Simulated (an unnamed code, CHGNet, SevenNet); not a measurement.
**Equilibrium lattice constant a of PtS (P4₂/mmc, No. 131) at several levels of theory**

No measured value is used here.

```tsv
level (code)	value (Å)
CHGNet 0.3.0	3.513
CHGNet-r²SCAN	3.498
SevenNet-l3i5	3.536
LDA (unnamed code)	3.446
PBE (unnamed code)	3.531
PBEsol (unnamed code)	3.475
PBE-D3(BJ) (unnamed code)	3.473
PBE-D4 (unnamed code)	3.475
r²SCAN (unnamed code)	3.495
r²SCAN-D4 (unnamed code)	3.479
r²SCAN+rVV10 (unnamed code)	3.473
HSE06 (unnamed code)	3.508
```

Density-functional levels without +SOC have no spin–orbit coupling. K meshes differ between the levels. The unnamed code's density-functional and Hartree–Fock values are scalar-relativistic unless marked +SOC, with PAW data made under PBE.

Machine-learned potentials (CHGNet 0.3.0, CHGNet-r²SCAN, SevenNet-l3i5) are trained on DFT data: a solid inside that data is no test of them.

The unnamed code is a first-principles code.
